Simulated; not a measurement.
A run for the program: R-CCSD(T)/aug-cc-pV(D+d)Z on C2H2 (SMILES C#C) with ghost functions, monomers drawn apart or pushed together. Files ending in .json are basis or fitting sets from the Basis Set Exchange.

Input:
```yaml
crystal:
  periodic: [false, false, false]
  atoms:
    - {symbol: C, position_ang: [0.09827506, -0.09946921, 4.28875588]}
    - {symbol: C, position_ang: [-1.00589210, 0.31827204, 4.09242949]}
    - {symbol: H, position_ang: [1.07909027, -0.47073398, 4.45994348]}
    - {symbol: H, position_ang: [-1.98577938, 0.68874130, 3.91443732]}
basis:
  gaussian:
    orbitals: aug-cc-pV_D+d_Z.json
    ghost_atoms:
      - {symbol: Si, position_ang: [0.28503007, -0.06825027, 0.05125977]}
      - {symbol: H, position_ang: [1.12559523, 1.00353475, 0.62741118]}
      - {symbol: H, position_ang: [-1.14374990, 0.22837291, 0.29482541]}
      - {symbol: H, position_ang: [0.63804009, -1.36812702, 0.66242898]}
      - {symbol: H, position_ang: [0.52258807, -0.13895291, -1.41043215]}
magnetization: {spin_polarized: false}
correlation: {method: ccsd_t, electrons: outside_noble_gas}
scf: {lower_state_search: off}
```

Q: What total energy does the run end on?

A: -77.1193 hartree (reference determinant -76.8288, T1 diagnostic 0.012).

Q: How many basis functions does it have, and what does it roughly cost on one machine?

A: 132 functions; very roughly 6 core-seconds.
